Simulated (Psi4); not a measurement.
**NH (imidogen): UM06-L/aug-cc-pVTZ**

Aim: the vertical electron affinity of NH (imidogen) at UM06-L/aug-cc-pVTZ, from 2 runs. 

Program for the calculation: Psi4 1.11.

## 1. Starting point

NH has 2 atoms, charge 0, and is taken as a triplet. SMILES: `[NH]`. The bond length is the measured one.

Bond lengths: N1–H2 1.036 Å.

## 2. A single-point energy at UM06-L/aug-cc-pVTZ

Contents of job.json:

```json
{
  "schema_name": "qcschema_input",
  "schema_version": 1,
  "molecule": {
    "schema_name": "qcschema_molecule",
    "schema_version": 2,
    "symbols": ["N", "H"],
    "geometry": [0.0, 0.0, 0.0, 0.0, 0.0, 1.95815311],
    "molecular_charge": 0,
    "molecular_multiplicity": 3,
    "fix_symmetry": "c1"
  },
  "driver": "energy",
  "model": {
    "method": "m06-l",
    "basis": "aug-cc-pVTZ"
  },
  "keywords": {
    "reference": "uks",
    "puream": true,
    "e_convergence": 1e-09,
    "d_convergence": 1e-08,
    "scf_type": "pk",
    "dft_radial_points": 99,
    "dft_spherical_points": 590,
    "maxiter": 100,
    "scf_properties": ["WIBERG_LOWDIN_INDICES", "MULLIKEN_CHARGES", "DIPOLE"]
  }
}
```

Started as:

```
$ psi4 --qcschema job.json -n 1 --memory 1600MB
```

stdout:

```text
[...]
  Running in c1 symmetry.
[...]
  Nuclear repulsion =    3.574797069877748
[...]
  Multiplicity = 3
[...]
  Nalpha       = 5
  Nbeta        = 3
[...]
    Number of basis functions: 69
[...]
   @UKS iter   1:   -55.18715415825993   -4.45919e-01   4.66540e-03 DIIS/ADIIS
[...]
   @UKS iter  10:   -55.23191323208331   -1.81188e-12   3.75351e-09 DIIS
[...]
   @S^2 Observed:                2.009681802E+00
[...]
    Orbital Energies [Eh]
    ---------------------
    Alpha Occupied:
       1A    -14.246876     2A     -0.824281     3A     -0.377010
       4A     -0.300239     5A     -0.300239
    Alpha Virtual:
       6A     -0.015442     7A      0.059886     8A      0.059886
       9A      0.073360    10A      0.100113    11A      0.161709
      12A      0.198488    13A      0.198488    14A      0.302113
      15A      0.367574    16A      0.367574    17A      0.402601
      18A      0.451811    19A      0.451811    20A      0.569535
      21A      0.569535    22A      0.606083    23A      0.644088
      24A      0.805645    25A      0.805645    26A      0.812159
[...]
  @UKS Final Energy:   -55.23191323208331
   => Energetics <=
    Nuclear Repulsion Energy =              3.5747970698777483
    One-Electron Energy =                 -81.6673229693317637
    Two-Electron Energy =                  30.0458650411525277
    DFT Exchange-Correlation Energy =      -7.1852523737818217
    Empirical Dispersion Energy =           0.0000000000000000
    VV10 Nonlocal Energy =                  0.0000000000000000
    Total Energy =                        -55.2319132320833148
[...]
 Multipole Moments:
 ------------------------------------------------------------------------------------
     Multipole            Electronic (a.u.)      Nuclear  (a.u.)        Total (a.u.)
 ------------------------------------------------------------------------------------
 L = 1.  Multiply by 2.5417464519 to convert [e a0] to [Debye]
 Dipole X            :         -0.0000000            0.0000000           -0.0000000
 Dipole Y            :         -0.0000000            0.0000000           -0.0000000
 Dipole Z            :         -0.3086242            0.9063969            0.5977728
 Magnitude           :                                                    0.5977728
[...]
  Mulliken Charges: (a.u.)
   Center  Symbol    Alpha    Beta     Spin     Total
       1     N     4.71404  2.74616  1.96789 -0.46020
       2     H     0.28596  0.25384  0.03211  0.46020
   Total alpha =  5.00000, Total beta =  3.00000, Total charge =  0.00000
  Wiberg Bond Indices using Orthogonal Lowdin Orbitals:
  Total Bond Index:
  Irrep: 1 Size: 2 x 2
                 1                   2
[...]
```

The result, in JSON:

```text
{
 "driver": "energy",
 "model": {
  "method": "m06-l",
  "basis": "aug-cc-pVTZ"
 },
 "success": true,
 "return_result": -55.231913232083315,
 "properties": {
  "calcinfo_nbasis": 69,
  "calcinfo_nmo": 69,
  "calcinfo_nalpha": 5,
  "calcinfo_nbeta": 3,
  "calcinfo_natom": 2,
  "nuclear_repulsion_energy": 3.5747970698777483,
  "return_energy": -55.231913232083315,
  "scf_one_electron_energy": -81.66732296933176,
  "scf_two_electron_energy": 30.045865041152528,
  "scf_xc_energy": -7.185252373781822,
  "scf_dipole_moment": [-3.7592046923732446e-16, -3.1838216332878447e-15, 0.5977727714854445],
  "scf_total_energy": -55.231913232083315,
  "scf_iterations": 10
 }
}
```

It took 6.3 s on 1 thread of Intel Xeon 6975P-C (Granite Rapids), shared host; peak memory 0.85 GiB.

## 3. The doublet anion: energy and gradient at UM06-L/aug-cc-pVTZ

Contents of run.py:

```python
import psi4

psi4.set_memory(1600000000)
psi4.set_num_threads(1)
psi4.set_output_file('run.log', False)

m = psi4.geometry("""
-1 2
N      0.000000     0.000000     0.000000
H      0.000000     0.000000     1.036210
symmetry c1
""")

options = {'basis': 'aug-cc-pVTZ', 'reference': 'uks', 'puream': True, 'e_convergence': 1e-09, 'd_convergence': 1e-08, 'scf_type': 'pk', 'dft_radial_points': 99, 'dft_spherical_points': 590, 'maxiter': 100}
psi4.set_options(options)

e, wfn = psi4.gradient('m06-l', molecule=m, return_wfn=True)
print('gradient / Eh bohr^-1')
print(e.np.round(6))
print(f'energy = {wfn.energy():.10f} Eh')
for k, v in sorted(psi4.core.scalar_variables().items()):
    print(f'{k:45s} {v:18.10f}')
```

Started as:

```
$ python run.py
```

run.log:

```text
[...]
  Running in c1 symmetry.
[...]
  Nuclear repulsion =    3.574797072687969
[...]
  Multiplicity = 2
[...]
  Nalpha       = 5
  Nbeta        = 4
[...]
    Number of basis functions: 69
[...]
   @UKS iter   1:   -54.93511276475650   -1.93878e-01   1.10753e-02 DIIS/ADIIS
[...]
   @UKS iter  28:   -55.24070783602932   -5.75540e-12   6.75500e-09 DIIS
[...]
   @S^2 Observed:                7.661376441E-01
[...]
    Orbital Energies [Eh]
    ---------------------
    Alpha Occupied:
       1A    -13.886318     2A     -0.456236     3A     -0.043628
       4A      0.039275     5A      0.081019
    Alpha Virtual:
       6A      0.142003     7A      0.257013     8A      0.261073
       9A      0.275825    10A      0.282624    11A      0.365729
      12A      0.397331    13A      0.410348    14A      0.505360
      15A      0.573383    16A      0.579112    17A      0.624192
      18A      0.654609    19A      0.670431    20A      0.838662
      21A      0.869590    22A      0.874744    23A      0.877124
      24A      1.035203    25A      1.039354    26A      1.046107
[...]
  @UKS Final Energy:   -55.24070783602932
   => Energetics <=
    Nuclear Repulsion Energy =              3.5747970726879688
    One-Electron Energy =                 -84.4191393707753974
    Two-Electron Energy =                  32.9571301158281358
    DFT Exchange-Correlation Energy =      -7.3534956537700298
    Empirical Dispersion Energy =           0.0000000000000000
    VV10 Nonlocal Energy =                  0.0000000000000000
    Total Energy =                        -55.2407078360293227
[...]
 Multipole Moments:
 ------------------------------------------------------------------------------------
     Multipole            Electronic (a.u.)      Nuclear  (a.u.)        Total (a.u.)
 ------------------------------------------------------------------------------------
 L = 1.  Multiply by 2.5417464519 to convert [e a0] to [Debye]
 Dipole X            :         -0.0000000            0.0000000           -0.0000000
 Dipole Y            :          0.0000000            0.0000000            0.0000000
 Dipole Z            :         -0.4647121            0.9063969            0.4416849
 Magnitude           :                                                    0.4416849
[...]
  -Total Gradient:
     Atom            X                  Y                   Z
    ------   -----------------  -----------------  -----------------
       1       -0.000000000000     0.000000000000     0.001331060167
       2        0.000000000000     0.000000000000    -0.001333623775
[...]
```

Standard output:

```text
gradient / Eh bohr^-1
[[-0.        0.        0.001331]
 [ 0.        0.       -0.001334]]
energy = -55.2407078360 Eh
CURRENT ENERGY                                    -55.2407078360
CURRENT REFERENCE ENERGY                          -55.2407078360
DD SOLVATION ENERGY                                 0.0000000000
DFT FUNCTIONAL TOTAL ENERGY                       -55.2407078360
DFT TOTAL ENERGY                                  -55.2407078360
DFT VV10 ENERGY                                     0.0000000000
DFT XC ENERGY                                      -7.3534956538
GRID ELECTRONS ALPHA                                4.9999999715
GRID ELECTRONS BETA                                 3.9999999818
GRID ELECTRONS TOTAL                                8.9999999533
NUCLEAR REPULSION ENERGY                            3.5747970727
ONE-ELECTRON ENERGY                               -84.4191393708
PCM POLARIZATION ENERGY                             0.0000000000
PE ENERGY                                           0.0000000000
SCF ITERATION ENERGY                              -55.2407078360
SCF ITERATIONS                                     28.0000000000
SCF TOTAL ENERGY                                  -55.2407078360
TWO-ELECTRON ENERGY                                32.9571301158
XC GRID RADIAL POINTS                              99.0000000000
XC GRID SPHERICAL POINTS                          590.0000000000
XC GRID TOTAL POINTS                           114724.0000000000
```

Wall time 15 s (1 thread of Intel Xeon 6975P-C (Granite Rapids), shared host); peak memory 0.84 GiB.

## 4. Summary of results

Level: UM06-L/aug-cc-pVTZ.

| quantity | value |
| --- | --- |
| triplet NH: total energy | -55.23191 Eh |
| triplet NH: dipole moment | 1.52 D |
| triplet NH: HOMO energy (highest over α and β) | -8.17 eV |
| triplet NH: LUMO energy (lowest over α and β) | -3.57 eV |
| triplet NH: ⟨S²⟩ | 2.010 |
| doublet anion: total energy | -55.24071 Eh |
| doublet anion: HOMO energy (highest over α and β) | 2.92 eV |
| doublet anion: LUMO energy (lowest over α and β) | 3.81 eV |
| doublet anion: ⟨S²⟩ | 0.766 |
| doublet anion: largest force on an atom | 0.069 eV/Å |
| vertical electron affinity (to the doublet anion) | 0.239 eV |

At fixed nuclei the extra electron is bound by 0.24 eV (23.1 kJ/mol). The HOMO (doublet anion) lies at positive energy, 2.92 eV, as semi-local functionals often give for anions; only total energies tell whether the electron is bound.
